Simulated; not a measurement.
## Which method gave which barrier?

Saddle point of CH6N2O2, closed shell (CH₄N₂O ([NH][C]([NH2])[OH]) + H₂O → CH₄N₂O ([NH][C]([NH2])[OH]) + H₂O; bonds formed: H1–O7, N5–H6; bonds broken: H1–N2, H6–O7), PBE0-D4/def2-TZVP structure:

```csv
atom,x (Å),y (Å),z (Å)
H1,-0.2960,-1.3408,0.3390
N2,-0.5108,-0.8152,-0.7184
C3,-0.1586,0.4376,-0.6186
O4,-0.3856,1.2449,-1.6648
N5,0.4101,0.8529,0.4956
H6,0.3909,-0.0618,1.2591
O7,0.0821,-1.3028,1.5900
H8,-0.9017,-1.1236,-1.5914
H9,0.0066,2.1083,-1.5027
H10,0.5003,1.8390,0.6665
H11,0.8625,-1.8384,1.7457
```

Computed with an electronic-structure code (basis: def2-TZVPP, with def2-QZVPP for the basis limit); correlated methods freeze the cores. B3LYP uses VWN-RPA correlation. Extrapolation: Hartree–Fock as exp(−7.88 √X), correlation as X^−2.97. Four methods, as single points on the PBE0-D4 structures, gave these electronic barriers from the start structure: 0.575, 0.798, 0.969, 1.387 eV.

(1) The methods were, in alphabetical order, B3LYP-D4, BHLYP-D4, HF, PBE-D4. Which gave which? (Judge from chemistry; the calculation decides.)

The T1 diagnostic stays at or below 0.014.

Answers

(1) The calculation gives: PBE-D4 0.575; B3LYP-D4 0.798; BHLYP-D4 0.969; HF 1.387 eV. For comparison, CCSD(T) at an estimated basis limit (MP2 extrapolated from triple and quadruple zeta, plus CCSD(T) − MP2 in triple zeta) gives 0.890 eV.

Labels in which every atom is bracketed show which atoms are joined, not bond orders.

For scale, one of the runs: CCSD(T)/def2-TZVPP, 239 basis functions, launched by `dft run in.yaml --threads 4 --pin off --events-out ev --progress --plain --max-ram 9574MiB`. Hardware: 4 CPU threads of a Oxide Virtual Turin-like, shared host. Wall time 2.4 min; peak host memory 5 GiB.
